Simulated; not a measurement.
A made-up structure of C3H5S (charge +1), singlet:

C1  (0.662, 1.806, -0.885)
C2  (-0.153, 0.683, -0.336)
S3  (0.817, -0.822, 0.406)
C4  (-0.393, -2.012, 0.987)
H5  (1.877, 1.798, -0.877)
H6  (0.115, 2.778, -1.363)
H7  (-1.367, 0.647, -0.321)
H8  (-1.594, -1.844, 0.901)
H9  (0.036, -3.034, 1.489)
(Å)

It is relaxed with PBE-D4/def2-SVP and then PBE0-D4/def2-TZVP. Atoms count as bonded within 1.22 times the sum of their covalent radii (H–H: 0.88 Å). The end point is not checked to be a true minimum.

(1) Does its bonding change? (Judge from chemistry; the calculation decides.)

Results:

(1) The calculation gives: No: no bond forms or breaks.

Where it ends: The first stage lowers the energy by 2.01 eV in 6 steps. It ends as C₃H₅S ([CH2][CH][S][CH2]), total charge +1:
```
9
angstrom
C 0.5908 1.6122 -0.7898
C -0.1366 0.6099 -0.2997
S 0.7296 -0.7341 0.3623
C -0.3509 -1.7968 0.8810
H 1.6762 1.6051 -0.7833
H 0.1024 2.4806 -1.2176
H -1.2204 0.5781 -0.2870
H -1.4236 -1.6465 0.8044
H 0.0325 -2.7086 1.3296
```

Labels in which every atom is bracketed show which atoms are joined, not bond orders.

For scale, one of the runs: PBE0-D4/def2-TZVP relaxation, 160 basis functions, launched by `dft run in.yaml --threads 2 --pin off --events-out ev --progress --plain --max-ram 4352MiB`. Hardware: 2 CPU threads of an Intel Xeon Platinum 8375C, shared host. Wall time about 23 s.
